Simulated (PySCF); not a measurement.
# doublet H3NO+: levels of theory compared

Aim: a comparison of 6 runs (UHF/STO-3G, UHF/3-21G, UB3LYP/6-31G*, U-wB97M-V/def2-TZVPP, UB2PLYP/def2-TZVPP, USCS-MP2/def2-TZVPP) of doublet H3NO+. The job is set up through a Python script.

The results are computed with PySCF 2.14.0.

2 further runs of the same task are left out: 2 set aside as unsound or not needed.

## Step 1: The structure to begin with

H3NO+ has 5 atoms, charge +1, and is taken as a doublet. SMILES of the parent species: `NO`. The shape is that of a GFN2-xTB optimisation. This is one conformer, not always the lowest. That shape belongs to the parent species and isn't relaxed for this state.

Bond lengths: N1–O2 1.432 Å, N1–H3 1.020 Å, N1–H4 1.020 Å, O2–H5 0.966 Å. Angles: N1–O2–H5 105.0°, O2–N1–H3 105.6°, O2–N1–H4 105.6°, H3–N1–H4 107.4°.

## Step 2: A single-point energy at UHF/STO-3G (run 1)

Contents of input.py:

```python
from pyscf import gto, scf

molecule = gto.M(
    atom='''
N     -0.338091    -0.692471    -0.591333
O      0.702468     1.274148     0.948189
H     -0.305701    -2.279274     0.501269
H     -2.185827    -0.216015    -0.859107
H      2.127151     1.913593     0.001002
''',
    spin=1,
    basis='sto-3g',
    max_memory=1860,
    unit='bohr',
    charge=1,
    verbose=3,
)

myscf = scf.UHF(molecule)
myscf.conv_tol = 1e-10
myscf.kernel()
if not myscf.converged:
    myscf = myscf.newton().run(myscf.mo_coeff, myscf.mo_occ)

energy = myscf.e_tot
print('E = %.10f Eh' % energy)
```

Command:

```bash
$ OMP_NUM_THREADS=1 python input.py
```

What it wrote:

```text
converged SCF energy = -128.988012353082  <S^2> = 0.7604242  2S+1 = 2.0103972
E = -128.9880123531 Eh
```

Run time: 0.59 s. Hardware: 1 thread of Arm Neoverse V2, shared host; peak memory 0.098 GiB.

## Step 3: A single-point energy at UHF/3-21G (run 2)

Contents of job.py:

```python
from pyscf import gto

molecule = gto.Mole()
molecule.atom = '''
N     -0.338091    -0.692471    -0.591333
O      0.702468     1.274148     0.948189
H     -0.305701    -2.279274     0.501269
H     -2.185827    -0.216015    -0.859107
H      2.127151     1.913593     0.001002
'''
molecule.unit = 'bohr'
molecule.charge = 1
molecule.max_memory = 1860
molecule.basis = '3-21g'
molecule.spin = 1
molecule.verbose = 4
molecule.build()

calc0 = molecule.UHF()
calc0.conv_tol = 1e-10
calc0.kernel()
if not calc0.converged:
    calc0 = calc0.newton().run(calc0.mo_coeff, calc0.mo_occ)

energy = calc0.e_tot
print('E(%s) = %.9f' % ('HF', energy))
```

Command:

```bash
$ OMP_NUM_THREADS=1 python job.py
```

What it wrote:

```text
PySCF version 2.14.0

[... 105 lines left out ...]
converged SCF energy = -129.922654369562  <S^2> = 0.76035673  2S+1 = 2.0103301
E(HF) = -129.922654370
```

Wall time 0.71 s (1 thread of Arm Neoverse V2, shared host); peak memory 0.11 GiB.

Run 3 isn't shown in full; the table further down has it.

## Step 4: A single-point energy at U-wB97M-V/def2-TZVPP (run 4)

Contents of run.py:

```python
from pyscf import gto, dft

mol = gto.Mole()
mol.atom = '''
N     -0.338091    -0.692471    -0.591333
O      0.702468     1.274148     0.948189
H     -0.305701    -2.279274     0.501269
H     -2.185827    -0.216015    -0.859107
H      2.127151     1.913593     0.001002
'''
mol.verbose = 3
mol.unit = 'bohr'
mol.basis = 'def2-tzvpp'
mol.spin = 1
mol.charge = 1
mol.max_memory = 1860
mol.build()

myscf = dft.UKS(mol, xc='wb97m-v')
myscf.conv_tol = 1e-10
myscf.nlcgrids.level = 1
myscf.grids.level = 5
myscf.kernel()
if not myscf.converged:
    myscf = myscf.newton().run(myscf.mo_coeff, myscf.mo_occ)

etot = myscf.e_tot
print(f'total energy: {etot:.8f} hartree')
```

Command:

```bash
$ OMP_NUM_THREADS=1 python run.py
```

What it wrote:

```text
WARN: HOMO -0.289118502444772 >= LUMO -0.289118502444779

converged SCF energy = -131.343847109454  <S^2> = 0.75396252  2S+1 = 2.0039586
total energy: -131.34384711 hartree
```

Run time: 1.8 min. Hardware: 1 thread of Arm Neoverse V2, shared host; peak memory 0.58 GiB.

Run 5 isn't shown in full; the table further down has it.

## Step 5: A single-point energy at USCS-MP2/def2-TZVPP (run 6)

Contents of run.py:

```python
from pyscf import gto, mp

molecule = gto.M(
    atom='''
N   -0.178910  -0.366440  -0.312920
O    0.371730   0.674250   0.501760
H   -0.161770  -1.206140   0.265260
H   -1.156690  -0.114310  -0.454620
H    1.125640   1.012630   0.000530
''',
    max_memory=1860,
    basis='def2-tzvpp',
    verbose=3,
    charge=1,
    spin=1,
)

myscf = molecule.UHF()
myscf.conv_tol = 1e-10
myscf.kernel()
if not myscf.converged:
    myscf = myscf.newton().run(myscf.mo_coeff, myscf.mo_occ)

pt = mp.MP2(myscf, frozen=2).run()
etot = myscf.e_tot + 1.2 * pt.e_corr_os + pt.e_corr_ss / 3
print('E(%s) = %.9f' % ('SCS-MP2', etot))
```

Command:

```bash
$ OMP_NUM_THREADS=1 python run.py
```

What it wrote:

```text
converged SCF energy = -130.706403983096  <S^2> = 0.76175632  2S+1 = 2.011722
E(UMP2) = -131.122760130945  E_corr = -0.416356147848945
E(SCS-UMP2) = -131.119398512537  E_corr = -0.412994529440293
E(SCS-MP2) = -131.119398513
```

Run time: 4.8 s. Hardware: 1 thread of Arm Neoverse V2, shared host; peak memory 0.26 GiB.

## Step 6: Overview of the runs

```tsv
run	level	integration grid	nlc grid	energy (Eh)	HOMO energy (eV)	LUMO energy (eV)	⟨S²⟩	wall time
1	UHF/STO-3G	–	–	-128.988012	-20.75	-5.60	0.760	0.59 s
2	UHF/3-21G	–	–	-129.922654	-22.13	-7.23	0.760	0.71 s
3	UB3LYP/6-31G* (spherical functions)	5	–	-131.326168	-16.87	-13.71	0.754	7.8 s
4	U-wB97M-V/def2-TZVPP	5	1	-131.343847	-19.81	-11.01	0.754	1.8 min
5	UB2PLYP/def2-TZVPP	5	–	-131.300268	-19.12	-11.25	0.758	29 s
6	USCS-MP2/def2-TZVPP	–	–	-131.119399	-22.10	-7.37	0.762	4.8 s
```

## Step 7: Outcome

```
                                                         quantity          value
                                              run 6: total energy  -131.11940 Eh
run 6: HOMO energy (Hartree–Fock orbitals) (highest over α and β)      -22.10 eV
 run 6: LUMO energy (Hartree–Fock orbitals) (lowest over α and β)       -7.37 eV
               run 6: correlation energy (2 core orbitals frozen)     -413.0 mEh
                         run 6: ⟨S²⟩ of the reference determinant          0.762
```

In words: Totals of different functionals can't be ranked against each other. In run 1 the basis is minimal, so the values are rough. All runs together took 2.5 min, the longest 1.8 min.
